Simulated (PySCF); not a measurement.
Gas-phase reaction: Al₂H₆ + 2 C₄H₆ (cyclic) = 2 AlCH₃ + 2 C₃H₆ (cyclic)

Energies from PySCF, thermal terms from the rigid-rotor harmonic-oscillator model, ideal gas at 1 bar. † marks an energy on the PBE0/def2-TZVP geometry and frequencies; other levels use their own. All species are closed-shell singlets. B3LYP is the form with VWN-RPA correlation. Al₂H₆, AlCH₃: computed as isolated molecules; such fragments, hydroxides, amides, oligomers or adducts are transient or little studied in the gas.

B3LYP/def2-TZVP† gives ΔH°(298 K) = 10 kJ.

Problem. What do PBE/def2-SVP, LDA/def2-TZVP†, r2SCAN/def2-TZVP† give?

Solution. PBE/def2-SVP: 42 kJ; LDA/def2-TZVP†: 45 kJ; r2SCAN/def2-TZVP†: 46 kJ. For scale, ΔH°(298 K) is 10 kJ at this level, 18 kJ at ωB97M-V/def2-TZVP†, and runs from -26 to 46 kJ over the 19 levels computed.
